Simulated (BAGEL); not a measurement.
**UHF/3-21G (density fitting with qzvpp-jkfit) run of C3HCl (SMILES C#C[C]Cl)**

What is the vertical electron affinity of C3HCl at UHF/3-21G (density fitting with qzvpp-jkfit)? 

Program for the calculation: BAGEL 1.2.2.

### Step 1. The system as given

C3HCl: 5 atoms, total charge 0, spin state triplet. As SMILES, `C#C[C]Cl`. The shape is that of a GFN2-xTB optimisation.

Bond lengths: C1–C2 1.252 Å, C2–C3 1.280 Å, C3–Cl4 1.625 Å, C1–H5 1.047 Å. Angles: C1–C2–C3 169.3°, C2–C3–Cl4 156.4°, C2–C1–H5 172.2°.

### Step 2. The energy at UHF/3-21G (density fitting with qzvpp-jkfit)

job.json reads:

```json
{ "bagel" : [

{
  "title" : "molecule",
  "basis" : "3-21g",
  "df_basis" : "qzvpp-jkfit",
  "angstrom" : true,
  "geometry" : [
    { "atom" : "C", "xyz" : [    1.191050,    0.599530,    0.284180 ] },
    { "atom" : "C", "xyz" : [    0.099650,    0.044090,    0.025950 ] },
    { "atom" : "C", "xyz" : [   -0.951770,   -0.679830,   -0.070590 ] },
    { "atom" : "Cl", "xyz" : [   -2.415480,   -1.112370,   -0.628620 ] },
    { "atom" : "H", "xyz" : [    2.076540,    1.148590,    0.389080 ] }
  ]
},
{
  "title" : "uhf",
  "nopen" : 2
},
{
  "title" : "print",
  "file" : "orbitals.molden",
  "orbitals" : true
}

]}
```

Command:

```sh
$ BAGEL_NUM_THREADS=1 BAGEL job.json > job.out
```

Output:

```text
* using 1 threads per process

  ===============================================================
  ===============================================================

  *** Geometry ***

  { "atom" : "C", "xyz" : [      2.250758,      1.132948,      0.537022 ] },
  { "atom" : "C", "xyz" : [      0.188311,      0.083318,      0.049038 ] },
  { "atom" : "C", "xyz" : [     -1.798585,     -1.284693,     -0.133396 ] },
  { "atom" : "Cl", "xyz" : [     -4.564596,     -2.102075,     -1.187920 ] },
  { "atom" : "H", "xyz" : [      3.924092,      2.170521,      0.735255 ] },

  Number of auxiliary basis functions:      371

  Since a DF basis is specified, we compute 2- and 3-index integrals:
    o Being stored without compression. Storage requirement is 0.005 GB

  Number of basis functions:       42
  Number of electrons      :       36

    * METHOD: MOLECULE                             0.09

  *** Open-shell HF ***

  === Nuclear Repulsion ===
   110.0890235529

      * DIIS with orbital gradients will be used.

  === UHF iteration (3-21g) ===
      0       -570.56783984          0.03228069           0.04
      1       -570.63994565          0.01858254           0.04
      2       -570.66395788          0.01153008           0.04
      3       -570.67540738          0.00205699           0.04
      4       -570.68192835          0.00096590           0.04
      5       -570.68417528          0.00044940           0.04
      6       -570.68589752          0.00021050           0.04
      7       -570.68610536          0.00012814           0.04
      8       -570.68617053          0.00005610           0.04
      9       -570.68617569          0.00001839           0.04
     10       -570.68617591          0.00000654           0.04
     11       -570.68617592          0.00000385           0.04
     12       -570.68617593          0.00000134           0.04
     13       -570.68617593          0.00000058           0.04
     14       -570.68617594          0.00000027           0.04
     15       -570.68617594          0.00000010           0.04
     16       -570.68617594          0.00000003           0.04
     17       -570.68617594          0.00000002           0.04
     18       -570.68617594          0.00000001           0.04
     19       -570.68617594          0.00000000           0.04
    * SCF iteration converged.

    * S^2 (UHF) is 2.3914

    * Permanent dipole moment:
           (   -0.420046,    -0.314838,    -0.010632) a.u.

    * METHOD: UHF                                  0.82

    * METHOD: PRINT                                0.00

  ===============================================================
```

It took 1.1 s on 1 thread of Arm Neoverse V2, shared host.

### Step 3. The doublet anion

job.json reads:

```json
{ "bagel": [

{
  "title": "molecule",
  "basis": "3-21g",
  "df_basis": "qzvpp-jkfit",
  "angstrom": "true",
  "geometry": [
    { "atom": "C", "xyz": [       1.191050,       0.599530,       0.284180 ] },
    { "atom": "C", "xyz": [       0.099650,       0.044090,       0.025950 ] },
    { "atom": "C", "xyz": [      -0.951770,      -0.679830,      -0.070590 ] },
    { "atom": "Cl", "xyz": [      -2.415480,      -1.112370,      -0.628620 ] },
    { "atom": "H", "xyz": [       2.076540,       1.148590,       0.389080 ] }
  ]
},

{
  "title": "uhf",
  "charge": -1,
  "nopen": 1
},

{
  "title": "print",
  "file": "orbitals.molden",
  "orbitals": "true"
}

]}
```

Command:

```sh
$ BAGEL_NUM_THREADS=1 BAGEL job.json > job.out
```

Output:

```text
* using 1 threads per process

  ===============================================================
  ===============================================================

  *** Geometry ***

  { "atom" : "C", "xyz" : [      2.250758,      1.132948,      0.537022 ] },
  { "atom" : "C", "xyz" : [      0.188311,      0.083318,      0.049038 ] },
  { "atom" : "C", "xyz" : [     -1.798585,     -1.284693,     -0.133396 ] },
  { "atom" : "Cl", "xyz" : [     -4.564596,     -2.102075,     -1.187920 ] },
  { "atom" : "H", "xyz" : [      3.924092,      2.170521,      0.735255 ] },

  Number of auxiliary basis functions:      371

  Since a DF basis is specified, we compute 2- and 3-index integrals:
    o Being stored without compression. Storage requirement is 0.005 GB

  Number of basis functions:       42
  Number of electrons      :       36

    * METHOD: MOLECULE                             0.09

  *** Open-shell HF ***

  === Nuclear Repulsion ===
   110.0890235529

      * DIIS with orbital gradients will be used.

  === UHF iteration (3-21g) ===
      0       -570.51709006          0.03868561           0.04
      1       -570.59868441          0.01681428           0.04
      2       -570.61339084          0.00970912           0.04
      3       -570.61953700          0.00220773           0.04
      4       -570.62137852          0.00087589           0.04
      5       -570.62219980          0.00033667           0.04
      6       -570.62258601          0.00017835           0.04
      7       -570.62272206          0.00009693           0.04
      8       -570.62278527          0.00004793           0.04
      9       -570.62280447          0.00001735           0.04
     10       -570.62280752          0.00001029           0.04
     11       -570.62280917          0.00000796           0.04
     12       -570.62281015          0.00000590           0.04
     13       -570.62281129          0.00000455           0.04
     14       -570.62281216          0.00000250           0.04
     15       -570.62281253          0.00000109           0.04
[... 13 lines of this table left out ...]
     29       -570.62281262          0.00000007           0.04
     30       -570.62281262          0.00000006           0.04
     31       -570.62281262          0.00000004           0.04
     32       -570.62281262          0.00000003           0.04
     33       -570.62281262          0.00000002           0.04
     34       -570.62281262          0.00000001           0.04
     35       -570.62281262          0.00000001           0.04
     36       -570.62281262          0.00000001           0.04
    * SCF iteration converged.

    * S^2 (UHF) is 0.8775

    * Permanent dipole moment:
           (    1.192995,     0.082404,     0.672382) a.u.

    * METHOD: UHF                                  1.52

    * METHOD: PRINT                                0.00

  ===============================================================
```

It took 1.8 s on 1 thread of Arm Neoverse V2, shared host.

### Step 4. Results

Level: UHF/3-21G (density fitting with qzvpp-jkfit).

| quantity | value |
| --- | --- |
| triplet C3HCl: total energy | -570.68618 Eh |
| triplet C3HCl: dipole moment | 1.33 D |
| triplet C3HCl: ⟨S²⟩ | 2.391 |
| doublet anion: total energy | -570.62281 Eh |
| doublet anion: ⟨S²⟩ | 0.877 |
| vertical electron affinity (to the doublet anion) | -1.724 eV |

What this shows: The anion lies 1.72 eV (40 kcal/mol) above the neutral: the electron isn't bound at this level, and such a value depends on the basis. Without diffuse functions anions come out too high. Hartree–Fock misses the correlation that binds many anions. ⟨S²⟩ (triplet C3HCl) is 2.39 where a pure triplet has 2.00: the reference is spin-contaminated. ⟨S²⟩ (doublet anion) is 0.88 where a pure doublet has 0.75: the reference is spin-contaminated.
